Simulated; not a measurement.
C5H6O can be A, `C#CCOC=C`, or B, `Cc1ccco1`.

Calculated with an electronic-structure code (gas phase, PBE0-D4/def2-TZVP geometries, no zero-point term in ΔE). CCSD(T)/CBS adds triple-zeta CCSD(T) − MP2 to the extrapolated MP2 energy (def2 sets, frozen cores). Functionals use def2-TZVPP. B3LYP here is the variant with VWN-RPA as its local correlation; programs differ in this. Each species was taken in one conformer, which may not be the lowest.

Problem. Which isomer does CCSD(T)/CBS put lower? Give the gap. (An estimate is asked.)

Solution. Computed: B, by 56.0 kcal/mol.

Problem. Give E(B) − E(A) in kcal/mol with B3LYP-D4, MP2/def2-TZVPP, B2PLYP, B3LYP, LDA (SPW92), HF/def2-TZVPP, CCSD(T)/def2-SVP. (Best estimate.)

Solution. The calculation gave: B3LYP-D4 -56.3, MP2/def2-TZVPP -59.8, B2PLYP -55.8, B3LYP -55.1, LDA (SPW92) -68.8, HF/def2-TZVPP -50.2, CCSD(T)/def2-SVP -59.1. None reverses the order clearly.

Problem. Does the order hold for the free energy at 298.15 K (harmonic terms from PBE0-D4)? (Best estimate.)

Solution. Computed: Yes: G(B) − G(A) = -53.0 kcal/mol, for one conformer each.

Largest T1 diagnostic: 0.013.

At CCSD(T), def2-SVP lies −3.1 kcal/mol from the extrapolated value and def2-TZVPP +0.1 kcal/mol. Leaving LDA and LC-ωPBE aside and taking each functional with its dispersion term where it has one, the values, not all of them listed here, spread over 9.8 kcal/mol, from HSE06-D4 to BLYP-D4. LDA lies −8.1 kcal/mol from PBE without D4.

Wall times of runs on species here (12 atoms): BLYP-D4/def2-TZVPP single point (2 runs), 2.7 to 2.8 s each on 2 to 4 threads; PBE0-D4/def2-TZVP vibrational analysis (2 runs), 82 s to 2.8 min each on 2 to 4 threads, plus one NVIDIA H100 GPU for one of the runs. The processor was AMD EPYC 7R13 (where recorded). Some hosts and some GPUs were shared, so the times are rough. The program was a development build.
